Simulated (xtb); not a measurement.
xtb input:

```bash
xtb mol.xyz --gfnff --opt tight --chrg 0 --uhf 2
```
mol.xyz:
```
2

S     -0.00000000    -0.00000000    -0.95184987
S      0.00000000     0.00000000     0.95184987
```

**Question.** Which total energy does the run end on?

**Answer.** -0.26103 Eh (GFN-FF).
